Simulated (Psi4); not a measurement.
**C4H8O (SMILES CCC(C)=O) at revPBE/6-31G(d) (spherical functions)**

What is the energy change on altering one bond length of C4H8O at revPBE/6-31G* (spherical functions)? 

The calculation is run with Psi4 1.11.

## (1) Starting point

C4H8O: 13 atoms, total charge 0, spin state singlet. SMILES: `CCC(C)=O`. Geometry: relaxed at PBE0-D4/def2-TZVP. This is one conformer, not always the lowest.

Bond lengths: C1–C2 1.527 Å, C2–C3 1.512 Å, C3–C4 1.505 Å, C3–O5 1.206 Å, C1–H6 1.091 Å, C1–H7 1.092 Å, C1–H8 1.093 Å, C2–H9 1.094 Å, C2–H10 1.092 Å, C4–H11 1.093 Å, C4–H12 1.095 Å, C4–H13 1.088 Å. Some angles: C1–C2–C3 110.3°, C2–C3–C4 116.7°, C2–C3–O5 121.3°, C4–C3–O5 121.9°, C1–C2–H9 109.9°, C1–C2–H10 110.0°, C3–C2–H9 110.1°, C3–C2–H10 107.8°, C2–C1–H6 110.6°, C2–C1–H7 110.5°.

## (2) The energy at revPBE/6-31G(d) (spherical functions)

job.in reads:

```
memory 1600 MB

molecule {
  C     -1.145600     1.128600    -0.438000
  C      0.104000     0.866600     0.400200
  C      0.917600    -0.253800    -0.206600
  C      0.580900    -1.652300     0.236700
  O      1.778900    -0.032900    -1.021800
  H     -1.729800     1.946300    -0.012200
  H     -0.871200     1.401500    -1.458700
  H     -1.791800     0.248500    -0.484700
  H     -0.181700     0.612400     1.425300
  H      0.731300     1.759600     0.423400
  H     -0.499800    -1.816400     0.230900
  H      0.914800    -1.787200     1.270500
  H      1.077500    -2.382200    -0.399800
  symmetry c1
  no_reorient
  no_com
}

set reference rks
set puream true
set e_convergence 1e-09
set d_convergence 1e-08
set scf_type pk
set dft_radial_points 99
set dft_spherical_points 590

E, wfn = energy("revpbe/6-31G*", return_wfn=True)
oeprop(wfn, "DIPOLE", "QUADRUPOLE", "LOWDIN_CHARGES", title="REVPBE")
```

Command:

```bash
$ psi4 -i job.in -o job.out -n 1
```

job.out, cut to the lines that bear on the results:

```text
[...]
  Running in c1 symmetry.
[...]
  Nuclear repulsion =  176.998044709955309
[...]
  Multiplicity = 1
[...]
  Nalpha       = 20
  Nbeta        = 20
[...]
    Number of basis functions: 86
[...]
   @RKS iter   1:  -231.92246808966851   -1.67265e-01   1.10787e-02 DIIS/ADIIS
[...]
   @RKS iter  13:  -232.38691423463126   -9.09495e-13   1.69838e-09 DIIS
[...]
    Orbital Energies [Eh]
    ---------------------
    Doubly Occupied:
       1A    -18.758810     2A     -9.977623     3A     -9.901855
       4A     -9.899510     5A     -9.896623     6A     -0.946024
       7A     -0.715713     8A     -0.662754     9A     -0.578034
      10A     -0.467574    11A     -0.416133    12A     -0.407495
      13A     -0.393255    14A     -0.357697    15A     -0.355819
      16A     -0.337643    17A     -0.318381    18A     -0.304767
      19A     -0.295278    20A     -0.185598
[...]
  @RKS Final Energy:  -232.38691423463126
   => Energetics <=
    Nuclear Repulsion Energy =            176.9980447099553089
    One-Electron Energy =                -664.4253577659940220
    Two-Electron Energy =                 288.2897426692117051
    DFT Exchange-Correlation Energy =     -33.2493438478042549
    Empirical Dispersion Energy =           0.0000000000000000
    VV10 Nonlocal Energy =                  0.0000000000000000
    Total Energy =                       -232.3869142346312628
[...]
 Multipole Moments:
 ------------------------------------------------------------------------------------
     Multipole            Electronic (a.u.)      Nuclear  (a.u.)        Total (a.u.)
 ------------------------------------------------------------------------------------
 L = 1.  Multiply by 2.5417464519 to convert [e a0] to [Debye]
 Dipole X            :        -28.4031188           27.6313864           -0.7717324
 Dipole Y            :         -0.6158045            0.4798015           -0.1360030
 Dipole Z            :         14.3115777          -13.6549720            0.6566056
 Magnitude           :                                                    1.0223496
 L = 2.  Multiply by 1.3450342976 to convert [e a0^2] to [Debye ang]
 Quadrupole XX       :       -205.2329406          178.9425086          -26.2904321
 Quadrupole XY       :         78.0814975          -78.5369701           -0.4554726
[...]
```

It took 38 s on 1 thread of Intel Xeon Platinum 8488C (Sapphire Rapids), shared host; peak memory 0.87 GiB.

## (3) The distorted shape, same level

calc.inp reads:

```
memory 1600 MB

molecule molecule1 {
  0 1
  C
  C 1 1.9855
  C 2 1.51177 1 110.31423
  C 3 1.505219 2 116.7423 1 -88.75306
  O 3 1.206311 4 121.92931 2 -178.84759
  H 1 1.091434 2 110.63073 3 -179.20269
  H 1 1.091604 6 108.18219 2 -121.1791
  H 1 1.092855 6 107.66916 7 -116.55654
  H 2 1.094108 3 110.14589 5 -148.40196
  H 2 1.091555 9 108.67653 3 -117.87651
  H 4 1.093103 3 111.04291 5 -132.96884
  H 4 1.094728 11 106.74172 3 118.59866
  H 4 1.088346 11 110.32396 12 118.64773
  symmetry c1
}

set basis 6-31G*
set puream true
set e_convergence 1e-09
set d_convergence 1e-08
set scf_type pk
set dft_radial_points 99
set dft_spherical_points 590

E, wfn = energy("revpbe", return_wfn=True)
```

Command:

```bash
$ psi4 calc.inp calc.out -n 1
```

calc.out, cut to the lines that bear on the results:

```text
[...]
  Running in c1 symmetry.
[...]
  Nuclear repulsion =  169.255203460819843
[...]
  Multiplicity = 1
[...]
  Nalpha       = 20
  Nbeta        = 20
[...]
    Number of basis functions: 86
[...]
   @RKS iter   1:  -231.93771833575141   -4.95261e-01   1.03300e-02 DIIS/ADIIS
[...]
   @RKS iter  13:  -232.34231783470932   -3.66640e-12   2.48910e-09 DIIS
[...]
    Orbital Energies [Eh]
    ---------------------
    Doubly Occupied:
       1A    -18.756499     2A     -9.977451     3A     -9.924874
       4A     -9.923536     5A     -9.894575     6A     -0.943724
       7A     -0.687979     8A     -0.639318     9A     -0.600273
      10A     -0.460287    11A     -0.401376    12A     -0.392972
      13A     -0.388225    14A     -0.354458    15A     -0.352472
      16A     -0.330399    17A     -0.322702    18A     -0.314625
      19A     -0.271701    20A     -0.185099
[...]
  @RKS Final Energy:  -232.34231783470932
   => Energetics <=
    Nuclear Repulsion Energy =            169.2552034608198426
    One-Electron Energy =                -649.0402244203442024
    Two-Electron Energy =                 280.5658292867736350
    DFT Exchange-Correlation Energy =     -33.1231261619586164
    Empirical Dispersion Energy =           0.0000000000000000
    VV10 Nonlocal Energy =                  0.0000000000000000
    Total Energy =                       -232.3423178347093199
[...]
 Multipole Moments:
 ------------------------------------------------------------------------------------
     Multipole            Electronic (a.u.)      Nuclear  (a.u.)        Total (a.u.)
 ------------------------------------------------------------------------------------
 L = 1.  Multiply by 2.5417464519 to convert [e a0] to [Debye]
 Dipole X            :          3.3788649           -4.2173179           -0.8384530
 Dipole Y            :         -2.4988635            3.0339616            0.5350981
 Dipole Z            :          3.3019244           -3.6540792           -0.3521548
 Magnitude           :                                                    1.0551523
[...]
```

Run time: 33 s. Hardware: 1 thread of Intel Xeon Platinum 8488C (Sapphire Rapids), shared host; peak memory 1.1 GiB.

## (4) Results

At revPBE/6-31G* (spherical functions):

| quantity | value |
| --- | --- |
| first shape: total energy | -232.38691 Eh |
| first shape: dipole moment | 2.60 D |
| first shape: HOMO energy | -5.05 eV |
| first shape: LUMO energy | -1.03 eV |
| first shape: HOMO–LUMO gap | 4.02 eV |
| distorted shape: total energy | -232.34232 Eh |
| distorted shape: dipole moment | 2.68 D |
| distorted shape: HOMO energy | -5.04 eV |
| distorted shape: LUMO energy | -1.47 eV |
| distorted shape: HOMO–LUMO gap | 3.57 eV |
| energy change with the C1–C2 bond stretched from 1.527 to 1.985 Å | 1.214 eV |

In words: With the C1–C2 bond stretched from 1.527 to 1.985 Å the energy rises by 1.21 eV (28 kcal/mol). The first shape isn't relaxed at this level, so the change isn't measured from a minimum.
